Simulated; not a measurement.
Consider the formal exchange of groups at a C–O bond: `CCOCC#N` + `C=C` → `C=CCC#N` + `CCO`.

Gas-phase electronic energies from the program, PBE0-D4/def2-TZVP geometries. CCSD(T)/CBS adds triple-zeta CCSD(T) − MP2 to the extrapolated MP2 energy (def2 sets, frozen cores). This one scheme is used for every species. DFT in def2-TZVPP. Each species was taken in one conformer, which may not be the lowest.

Question: Is it downhill or uphill in electronic energy at CCSD(T)/CBS, and by how much? (Estimate.)

Answer: the program gave: Downhill: ΔE = -13.8 kcal/mol.

Question: What do these levels give: r2SCAN-D4, PBE0-D4, r2SCAN, HF/def2-QZVPP, MP2/def2-QZVPP, CCSD/CBS(def2)? (Best estimate.)

Answer: the program gave: r2SCAN-D4 -13.2, PBE0-D4 -14.1, r2SCAN -13.3, HF/def2-QZVPP -12.4, MP2/def2-QZVPP -15.0, CCSD/CBS(def2) -14.0 kcal/mol.

Largest T1 diagnostic among the species: 0.012.

Wall-clock times of runs on species here: PBE0-D4/def2-TZVP vibrational analysis (2 runs), 12 to 63 s each. They ran on 2 threads of AMD EPYC 7R13 (where recorded). Some shared hosts; development build.
